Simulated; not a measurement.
in.yaml

```yaml
crystal:
  periodic: [false, false, false]
  atoms:
    - {symbol: Ge, position_ang: [0.000000, 0.000000, 0.000000]}
    - {symbol: N, position_ang: [0.000000, 0.000000, 2.003100]}
basis:
  gaussian: {orbitals: def2-mTZVP}
magnetization: {spin_polarized: false, initial_magnetization: 5}
correlation: {method: mp2, frozen_orbitals: {Ge: 9}}
```

```sh
$ dft run in.yaml --threads 1 --pin off --events-out ev --progress --plain --max-ram 2393MiB
```

Problem. What does the program do with this input?

Solution. Refused. The input was made wrong on purpose (wrong frozen-orbital counts), so the run isn't a sound calculation of what was asked.
```
Error: "frozen_orbitals" has no count for N
```

Cost: the MP2/def2-mTZVP run behind this (2 atoms in its input) lasted 0.06 s of wall time on one thread of AMD EPYC 7R43. The host was shared, and the program was a development build.
